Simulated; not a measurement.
`FC1=NCS1`. Charge 0, multiplicity 1.

| atom | x (Å) | y (Å) | z (Å) |
| --- | --- | --- | --- |
| F1 | -1.4026 | 1.8047 | -0.7087 |
| C2 | -0.6257 | 0.8188 | -0.3545 |
| N3 | -0.5226 | 0.3051 | 0.7991 |
| C4 | 0.4822 | -0.6632 | 0.3669 |
| S5 | 0.4767 | -0.0516 | -1.3820 |
| H6 | 1.4506 | -0.5185 | 0.8433 |
| H7 | 0.1414 | -1.6952 | 0.4360 |

Problem. List the harmonic frequencies (cm⁻¹, unscaled) at PBE0-D4/def2-TZVP. (Best estimate.)

Solution. Computed: 287, 386, 568, 605, 763, 776, 912, 1050, 1114, 1166, 1312, 1458, 1727, 3106, 3179.

Problem. Is this a minimum?

Solution. Yes, all 15 modes are real.

Problem. Give the ideal-gas thermochemistry at 298.15 K and 1 bar (rigid rotor, harmonic oscillator; point group Cs, symmetry number 1).

Solution. Zero-point energy 110.1 kJ/mol; H(298) − E = 123.7 kJ/mol; entropy 290.3 J/(mol·K), of which translation 165.1, rotation 107.3, vibration 17.9; G(298) − E = 37.2 kJ/mol.

Problem. Rotational constants (cm⁻¹)?

Solution. 0.2547, 0.1451, 0.09412.

Wall-clock times of runs on this molecule (7 atoms): PBE0-D4/def2-TZVP relaxation, 22 s; PBE0-D4/def2-TZVP vibrational analysis, 1.9 min. They ran on 2 threads of Arm Neoverse V1. The hosts were shared, so the times are rough. The program was a development build.
